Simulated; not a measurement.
The same path of BF₂H (4 atoms, charge 0, multiplicity 1) was run twice with different band settings. Lost on the way: B1–H2, B1–F3. Made: H2–F3.

Method: RKS B3LYP-D4/def2-SVP.

Relaxed end points:

```xyz
4
Properties=species:S:1:pos:R:3
B 0.279 0.000 0.201
H 0.217 0.000 1.400
F 1.440 0.000 -0.417
F -0.812 0.000 -0.535
```

```xyz
4
Properties=species:S:1:pos:R:3
B -0.620 0.000 -0.144
H 1.322 0.000 0.551
F 2.216 0.000 0.835
F -1.794 0.000 -0.592
```

Common settings: climbing image yes; spring 5.0 eV/Å²; optimiser quadratic models (default); start path through a guess of the saddle point; force threshold 0.05 eV/Å; iteration limit 60; end points relaxed.

| run | movable images |
| --- | --- |
| 1 | 9 |
| 2 | 1 |

Problem. What does each run give, and how far can it be trusted?

Solution. Run 1: converged after 12 iterations, highest image 4.632 eV above the first end. Neighbouring images differ by up to 1.9 eV, so the band resolves the path poorly. A vibrational analysis at the climbing image gives one clearly imaginary mode, 1228i cm⁻¹: a first-order saddle point.
Run 2: converged after 28 iterations, highest image 4.632 eV above the first end. Neighbouring images differ by up to 4.6 eV, so the band resolves the path poorly. Another band between the same ends (9 images) ends at a top of the same energy, where a vibrational analysis finds 1 clearly imaginary mode. So few images can step over the top or miss a turn of the path.
The orbitals stay closed-shell, which can raise the energy where a bond breaks towards radicals; this wasn't checked here.

Wall-clock times: B3LYP-D4/def2-SVP vibrational analysis, 9.2 s; B3LYP-D4/def2-SVP relaxation (2 runs, 4 atoms), 4.2 to 17 s each; B3LYP-D4/def2-SVP path search (2 runs, 4 atoms), 23 to 87 s each. They ran on one thread of Arm Neoverse V1. The times give a sense of scale, and aren't a controlled comparison. The hosts were shared, so the times are rough. The program was a development build.
